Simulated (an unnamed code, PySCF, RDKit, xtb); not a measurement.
Dimer: H2O (SMILES O) (first 3 atoms) with CH5N (SMILES CN); geometry from B3LYP-D3(BJ)/def2-TZVP, rigid monomers moved along the line of their centres of mass till H2···N5 is 3.43 Å.
(charge 0, multiplicity 1):
```xyz
10

O      0.03630     0.48707     0.46076
H     -0.30128     0.52749     1.38020
H     -0.52080    -0.15249     0.00807
C      0.29496    -0.54506     5.34475
N     -0.63986     0.44210     4.79321
H      1.27864    -0.38521     4.90385
H     -0.03187    -1.54473     5.05744
H      0.39182    -0.51458     6.43587
H     -0.35996     1.38343     5.04359
H     -1.57432     0.30345     5.15897
```

```tsv
level	interaction energy (meV)	minus MP2/CBS(aug-cc-pVDZ, aug-cc-pVTZ) + ΔCCSD(T)/aug-cc-pVDZ	cost
UFF	-10.8	73.9	-
GFN-FF	-79.6	5.2	-
HF/STO-3G (no counterpoise)	-45.2	39.6	-
HF/6-31G* (no counterpoise)	-100.4	-15.6	-
PBE-D3(BJ)/def2-TZVPPD	-91.7	-7.0	×1
PBE-D4/def2-TZVPPD	-90.0	-5.2	×1
r2SCAN/def2-TZVPPD	-79.5	5.2	×2
B3LYP/3-21G (no counterpoise)	-98.0	-13.2	-
B3LYP/6-31G*	-80.9	3.9	-
B3LYP/6-31G* (no counterpoise)	-102.4	-17.7	-
B3LYP-D3(BJ)/def2-TZVPPD	-84.6	0.1	×1
PBE0/def2-TZVPPD	-80.8	3.9	×1
PBE0-D3(BJ)/def2-TZVPPD	-89.3	-4.6	×1
M06-2X/6-31G* (no counterpoise)	-106.4	-21.7	-
wB97M-V/def2-TZVPPD	-85.1	-0.4	×5
MP2/6-31G*	-88.6	-3.8	-
MP2/aug-cc-pVDZ	-84.9	-0.2	-
SCS-MP2/aug-cc-pVDZ	-81.9	2.8	-
CCSD/aug-cc-pVDZ	-82.6	2.1	-
MP2/CBS(aug-cc-pVDZ, aug-cc-pVTZ) + ΔCCSD(T)/aug-cc-pVDZ	-84.7	0.0	×10
```

 The comparison column counts from a level with limits of its own.

The rows run from -106.4 (M06-2X/6-31G* (no counterpoise)) to -10.8 meV (UFF). The dispersion term adds -8.5 in PBE0-D3(BJ). The 3 functionals in def2-TZVPPD without D3 or D4 span 5.6, from wB97M-V to r2SCAN.

Counterpoise-corrected where a basis set is named; no monomer relaxation. Rows marked so take none. RDKit's UFF carries no charges.

Frozen-core correlation. CBS: X⁻³ extrapolation of the correlation energy, Hartree–Fock from the larger set. Rows in 3-21G, 6-31G*, STO-3G carry no dispersion term and start afresh at each structure (6-31G* with six Cartesian d functions). MP2/6-31G* freezes PySCF's default core.

Programs: unnamed code (Gaussian orbitals); PySCF for 3-21G rows, 6-31G* rows, STO-3G rows, the dispersion terms; RDKit for the force fields; xtb for the GFN methods. Each number belongs to the level named beside it.

Costs are rough ratios of core time to PBE/def2-TZVPPD (about 4 s over the structures, on one shared machine); a dash marks a level with no comparable run of its own.

The unnamed code is an electronic-structure program.
